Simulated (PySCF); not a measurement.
Compound: tetrahydrothiophene, C4H8S.
Atom-mapped SMILES: `[CH2:1]1[CH2:2][CH2:3][S:4][CH2:5]1`

Probes without a nucleus sit at each ring's centroid and 1 Å off its mean plane on both sides; NICS is minus the shielding there, NICSzz its component along the normal. Level: GIAO PBE/pcSseg-2 (PySCF, non-relativistic, gas phase) on the PBE0-D3(BJ)/def2-SVP geometry, one conformer.

Ring bond lengths (Å): C1–C2 1.523, C2–C3 1.523, C3–S4 1.832, S4–C5 1.832, C5–C1 1.523.

Give the NICS values of each ring in ppm.

```csv
ring,type,NICS(0),"NICS(1), two faces","NICS(1)zz, two faces",rms pucker (Å),"centre to ring atoms, mean (Å)"
C1–C2–C3–S4–C5,5-membered ring with S; formal bonds all single,-9.2,-4.0 / -4.0,-5.2 / -5.2,0.19,1.37
```

What do they say, and how far can they be read as aromaticity?

- C1–C2–C3–S4–C5: mean NICS(1)zz -5.2 ppm, shielded. C1, C2, C3, C5 have four or more neighbours, and the NICS criterion for π rings isn't applied. NICS(0) lies 5 ppm below the mean NICS(1).

How do the values depend on the level or the medium?

```json
{"level": "PBE/pcSseg-2, gas", "NICS(0), C1–C2–C3–S4–C5": "-9.2", "mean NICS(1)zz, C1–C2–C3–S4–C5": "-5.2"}
{"level": "PBE0/pcSseg-1, gas", "NICS(0), C1–C2–C3–S4–C5": "-9.2", "mean NICS(1)zz, C1–C2–C3–S4–C5": "-5.7"}
```

The geometry is the same throughout.

Wall times with 13 atoms in the input: PBE0/pcSseg-1 NMR shielding, 9.8 s; PBE/pcSseg-2 NMR shielding, 47 s. They ran on one thread (processor not recorded). The times give a sense of scale, and aren't a controlled comparison.
